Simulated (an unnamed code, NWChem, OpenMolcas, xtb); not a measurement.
**Ligand exchange: NaCl + C4H10S → NaSH + C4H9Cl**

Gas-phase species: NaCl, singlet; C4H10S (1-butanethiol) `CCCCS`, singlet; NaSH `[Na][SH]`, singlet; C4H9Cl (1-chlorobutane) `CCCCCl`, singlet. The partners trade Cl for SH: Na–Cl and C–SH bonds give way to Na–SH and C–Cl.

Shapes, held fixed at every level: PBE0-D4/def2-TZVP. Flexible molecules stand in one conformer, not always the lowest. Programs: unnamed code, NWChem 7.3.0, OpenMolcas 26.06, xtb 6.7.1. A level may come from different programs for different species; with the same settings they agree closely. The zero-point and thermal change to 298 K, harmonic and unscaled (PBE0-D4/def2-TZVP), is -3.0 kJ/mol.

| level | kind | ΔH(298 K) (kJ/mol) | less CCSD(T)/def2-TZVPP |
| --- | --- | --- | --- |
| GFN1-xTB | semi-empirical | +179.6 | +98.1 |
| HF/def2-SVP | Hartree–Fock | +94.5 | +13.0 |
| SPW92/def2-TZVPP | LDA | +73.1 | -8.4 |
| PBE0/def2-SVP | global hybrid | +81.1 | -0.4 |
| B3LYP/6-31G* (spherical functions) | global hybrid | +79.4 | -2.1 |
| wB97M-V/def2-TZVPP | range-separated hybrid | +81.7 | +0.2 |
| wB97X-V/def2-TZVPP | range-separated hybrid | +84.9 | +3.4 |
| CCSD/def2-TZVPP | coupled cluster or CI | +83.6 | +2.1 |
| CCSD(T)/def2-TZVPP | coupled cluster or CI | +81.5 | 0.0 |

The highest level, CCSD(T)/def2-TZVPP, gives ΔH(298 K) = +81.5 kJ/mol; the levels span +73.1 to +179.6. GFN1-xTB strays far from the other rows. The column of differences is taken from that level and isn't an error. No measured value is set beside it here. Outer-core shells of Na are correlated, in sets that cover them unevenly. Sets without diffuse functions underbind ionic bonds of s-block metals.

Time and hardware: CCSD(T)/def2-TZVPP single point in the unnamed code (4 runs, 2 to 15 atoms), 0.55 s to 18 min each on 2 to 4 threads. Each time covers all that its run computed. Some hosts were shared, so the times are rough. The unnamed code was a development build.
